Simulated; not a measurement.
Debugging a ladder of basis sets of AlH2O2, SMILES [OH][Al][OH] (the DFT code, driven from Python).

The script reads `alh2o2.xyz`:
```text
5

O    -1.59540   -0.08030    0.10920
Al   -0.01810   -0.88020    0.05560
O     1.44410   -0.01710    0.67860
H    -1.62420    0.45140   -0.77280
H     1.84350    0.45250   -0.11190
```

`alh2o2.py`:
```python
"""Basis-set convergence for AlH2O2."""

import logging
import sys

import dft as az

logging.basicConfig(stream=sys.stdout, format="%(levelname)s:%(name)s:%(message)s")
log = logging.getLogger("dft_job")
log.setLevel(logging.INFO)

molecule = az.Crystal.molecule_from_extxyz("alh2o2.xyz")

job = molecule.calculation()
job = job.functional("b3lyp")
job = job.spin("collinear", total=1)
job = job.kpoints(2, 2, 2)

energies = {}
for basis in ["STO-3G", "6-31G", "6-31G*", "def2-SVP", "def2-SVPD", "def2-TZVP", "def2-TZVPP"]:
    data = job.basis(gaussian=basis).run().report
    size = data["n_frozen"] + data["n_occupied"][0] + data["n_virtual"][0]
    energies[basis] = (data["reference_energy_ev"] / 27.211386246, data["free_energy_ev"] / 27.211386246)
    log.info(f"{basis:14s} {size:4d} orbitals  reference {energies[basis][0]:14.6f} Ha  total {energies[basis][1]:14.6f} Ha")

last = energies["def2-TZVPP"][1]
for basis, (_, total) in energies.items():
    log.info(f"{basis:14s} lies {27.211386 * (total - last):9.4f} eV above def2-TZVPP")
```

```console
$ python alh2o2.py
Traceback (most recent call last):
  File "alh2o2.py", line 21, in <module>
    data = job.basis(gaussian=basis).run().report
           ~~~~~~~~~~~~~~~~~~~~~~~~~~~~~^^
  ...
dft.RefusalError: invalid value for `basis.gaussian`: such a run doesn't read kpoints; remove what it names
$ echo $?
1
```
(Library frames cut from the traceback.)

Find the fault and give the corrected script.

The fault: a molecule in a Gaussian basis takes no k-points. The correction:

```diff
--- before
+++ after
@@ -16,3 +16,2 @@
 job = job.spin("collinear", total=1)
-job = job.kpoints(2, 2, 2)
```

After the fix:

`python alh2o2.py` gives:
```text
INFO:dft_job:STO-3G           21 orbitals  reference    -389.009866 Ha  total    -389.009866 Ha
INFO:dft_job:6-31G            35 orbitals  reference    -394.048809 Ha  total    -394.048809 Ha
INFO:dft_job:6-31G*           53 orbitals  reference    -394.112780 Ha  total    -394.112780 Ha
INFO:dft_job:def2-SVP         56 orbitals  reference    -393.942036 Ha  total    -393.942036 Ha
INFO:dft_job:def2-SVPD        86 orbitals  reference    -393.971735 Ha  total    -393.971735 Ha
INFO:dft_job:def2-TZVP       111 orbitals  reference    -394.229388 Ha  total    -394.229388 Ha
INFO:dft_job:def2-TZVPP      132 orbitals  reference    -394.232572 Ha  total    -394.232572 Ha
INFO:dft_job:STO-3G         lies  142.1171 eV above def2-TZVPP
INFO:dft_job:6-31G          lies    5.0005 eV above def2-TZVPP
INFO:dft_job:6-31G*         lies    3.2597 eV above def2-TZVPP
INFO:dft_job:def2-SVP       lies    7.9059 eV above def2-TZVPP
INFO:dft_job:def2-SVPD      lies    7.0978 eV above def2-TZVPP
INFO:dft_job:def2-TZVP      lies    0.0866 eV above def2-TZVPP
INFO:dft_job:def2-TZVPP     lies    0.0000 eV above def2-TZVPP
```

What to keep in mind:
- The drop along the ladder measures the basis error, and is no property of the molecule.
- The geometry is a force-field or estimated start, not a minimum of this method, and the last set is no limit. Much of the fall in a total is atomic energy, which cancels in bond and reaction energies.
- The run takes the species as open-shell (spin multiplicity 2), which needn't be its ground state.
- b3lyp holds the VWN-RPA fit, as in Gaussian; the form of ORCA and Turbomole is b3lyp5.
- Totals across families of basis sets mostly measure their core functions.
- Timing: 13 s on 1 thread of Arm Neoverse V2, on a shared host, peak memory 0.29 GiB.
